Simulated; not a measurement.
# SVWN5/6-31G(d) (spherical functions) run of C6H10 (Bicyclo[3.1.0]hexane)

What is the vertical singlet–triplet gap of C6H10 (Bicyclo[3.1.0]hexane) at SVWN5/6-31G* (spherical functions)? 

Program for the calculation: unnamed code.

22 further runs of the same task are left out: 22 set aside as unsound or not needed. Runs told in other sessions of the task aren't counted.

### Step 1. The structure to begin with

C6H10: 16 atoms, total charge 0, spin state singlet. As SMILES, `C1CC2CC2C1`. Geometry: relaxed at PBE0-D4/def2-TZVP. 

Some bond lengths: C1–C2 1.534 Å, C2–C3 1.512 Å, C3–C4 1.499 Å, C3–C5 1.504 Å, C4–C5 1.499 Å, C1–C6 1.534 Å, C5–C6 1.512 Å, C1–H7 1.091 Å, C1–H8 1.093 Å, C2–H9 1.094 Å, C2–H10 1.095 Å, C3–H11 1.084 Å, C4–H12 1.084 Å, C4–H13 1.083 Å, C5–H14 1.084 Å, C6–H15 1.095 Å. Some angles: C1–C2–C3 104.7°, C2–C1–C6 105.1°, C2–C3–C4 117.4°, C2–C3–C5 107.9°, C4–C3–C5 59.9°, C3–C4–C5 60.2°, C3–C5–C4 59.9°, C3–C5–C6 107.9°, C4–C5–C6 117.4°, C1–C6–C5 104.7°.

### Step 2. The energy at SVWN5/6-31G(d) (spherical functions)

job.yaml reads:

```yaml
crystal:
  periodic: [false, false, false]
  atoms:
    - {symbol: C, position_ang: [-0.902330, 0.935380, 0.453220]}
    - {symbol: C, position_ang: [0.385140, 0.558530, 1.196960]}
    - {symbol: C, position_ang: [1.020820, -0.514800, 0.343250]}
    - {symbol: C, position_ang: [0.132360, -1.613760, -0.156930]}
    - {symbol: C, position_ang: [0.417320, -0.430540, -1.032180]}
    - {symbol: C, position_ang: [-0.591810, 0.694900, -1.029500]}
    - {symbol: H, position_ang: [-1.217000, 1.960950, 0.654120]}
    - {symbol: H, position_ang: [-1.723020, 0.289280, 0.773770]}
    - {symbol: H, position_ang: [0.190970, 0.236930, 2.224250]}
    - {symbol: H, position_ang: [1.060890, 1.418710, 1.248780]}
    - {symbol: H, position_ang: [2.074350, -0.730720, 0.475270]}
    - {symbol: H, position_ang: [-0.857680, -1.728970, 0.270430]}
    - {symbol: H, position_ang: [0.609250, -2.548790, -0.423470]}
    - {symbol: H, position_ang: [1.025220, -0.584220, -1.915830]}
    - {symbol: H, position_ang: [-0.132960, 1.585340, -1.471970]}
    - {symbol: H, position_ang: [-1.491530, 0.471760, -1.610170]}
basis:
  gaussian:
    orbitals: 6-31G_st_-spherical.json
total_charge: 0
magnetization:
  spin_polarized: false
  initial_magnetization: 0
output:
  orbitals: {seedname: orbitals}
hamiltonian:
  xc: {name: SVWN5}
accuracy: high
```

The basis set 6-31G* is read from a file made from the Basis Set Exchange's data (not shown).

Started as:

```console
$ dft run job.yaml --threads 1 --pin off --max-ram 3480MiB --events-out events.jsonl --progress --plain --runs-dir runs
```

Log:

```text
Warning: RAYON_NUM_THREADS=1 ignored (pool sized by the plan → 1); use --threads N
Functional definition: SVWN5
  name "SVWN5"
  exchange = slater_x
  correlation = vwn5_c
2743 factors; integrals over basis functions are off by at most 3.3e-9 eV
mean field evaluation 1: about -6310.4242 eV, gradient 7.3e1 eV
mean field evaluation 2: about -6287.7088 eV, gradient 1.2e2 eV
mean field evaluation 4: about -6324.2160 eV, gradient 4.2e0 eV
mean field evaluation 8: about -6324.2519 eV, gradient 2.6e-1 eV
mean field evaluation 16: about -6324.2521 eV, gradient 1.0e-5 eV
mean field -6324.25208562 eV, -232.4119774146 hartree, gradient 4.0e-8 eV, S^2 0.000000; 0 other end points of the search recorded, 0 dependent functions left out
reference -6324.25208820 eV, -232.4119775094 hartree; 23, 23 occupied and 81, 81 virtual orbitals, 2743 factors
Total energy: -6324.25208820 eV, -232.4119775094 hartree
```


### Step 3. The triplet

in.yaml reads:

```yaml
crystal:
  periodic: [false, false, false]
  atoms:
    - symbol: C
      position_ang: [-0.902330, 0.935380, 0.453220]
    - symbol: C
      position_ang: [0.385140, 0.558530, 1.196960]
    - symbol: C
      position_ang: [1.020820, -0.514800, 0.343250]
    - symbol: C
      position_ang: [0.132360, -1.613760, -0.156930]
    - symbol: C
      position_ang: [0.417320, -0.430540, -1.032180]
    - symbol: C
      position_ang: [-0.591810, 0.694900, -1.029500]
    - symbol: H
      position_ang: [-1.217000, 1.960950, 0.654120]
    - symbol: H
      position_ang: [-1.723020, 0.289280, 0.773770]
    - symbol: H
      position_ang: [0.190970, 0.236930, 2.224250]
    - symbol: H
      position_ang: [1.060890, 1.418710, 1.248780]
    - symbol: H
      position_ang: [2.074350, -0.730720, 0.475270]
    - symbol: H
      position_ang: [-0.857680, -1.728970, 0.270430]
    - symbol: H
      position_ang: [0.609250, -2.548790, -0.423470]
    - symbol: H
      position_ang: [1.025220, -0.584220, -1.915830]
    - symbol: H
      position_ang: [-0.132960, 1.585340, -1.471970]
    - symbol: H
      position_ang: [-1.491530, 0.471760, -1.610170]
basis:
  gaussian:
    orbitals: 6-31G_st_-spherical.json
magnetization:
  spin_polarized: true
  initial_magnetization: 2
hamiltonian:
  xc: {name: SVWN5}
accuracy: high
output: {orbitals: {seedname: orbitals}}
```

The basis set 6-31G* is read from a file made from the Basis Set Exchange's data (not shown).

Started as:

```console
$ dft run in.yaml --threads 1 --pin off --max-ram 3480MiB --events-out events.jsonl --progress --plain --runs-dir runs
```

Log:

```text
Warning: RAYON_NUM_THREADS=1 ignored (pool sized by the plan → 1); use --threads N
[... 4 set-up lines as earlier in the session ...]
2743 factors; integrals over basis functions are off by at most 3.3e-9 eV
mean field evaluation 1: about -6301.0331 eV, gradient 5.2e1 eV
mean field evaluation 2: about -6268.5071 eV, gradient 9.4e1 eV
mean field evaluation 4: about -6311.7896 eV, gradient 2.4e1 eV
mean field evaluation 8: about -6316.2648 eV, gradient 1.2e0 eV
mean field evaluation 16: about -6316.2735 eV, gradient 2.4e-3 eV
mean field evaluation 32: about -6315.5079 eV, gradient 8.8e0 eV
mean field evaluation 64: about -6316.2352 eV, gradient 2.4e0 eV
mean field evaluation 96: about -6315.9432 eV, gradient 5.8e-2 eV
mean field -6316.27346515 eV, -232.1187685204 hartree, gradient 7.4e-8 eV, S^2 2.001103; 10 other end points of the search recorded, 0 dependent functions left out
reference -6316.27346775 eV, -232.1187686158 hartree; 24, 22 occupied and 80, 82 virtual orbitals, 2743 factors
Total energy: -6316.27346775 eV, -232.1187686158 hartree
```


### Step 4. Results

At SVWN5/6-31G* (spherical functions):

| quantity | value |
| --- | --- |
| singlet: total energy | -232.41198 Eh |
| singlet: HOMO energy | -6.08 eV |
| singlet: LUMO energy | 1.70 eV |
| singlet: HOMO–LUMO gap | 7.78 eV |
| triplet: total energy | -232.11877 Eh |
| triplet: ⟨S²⟩ | 2.001 |
| vertical energy of the triplet above the singlet | 7.979 eV |

What this shows: At this shape the triplet lies 7.98 eV (770 kJ/mol) above the singlet.

Run times: of two timed runs behind this (inputs of 16 atoms), the shorter needed 8.1 s of wall time and the longer 24 s, on one thread of AMD EPYC 7R43 (Zen 3). The hosts were shared, so the times are rough. The program was a development build.
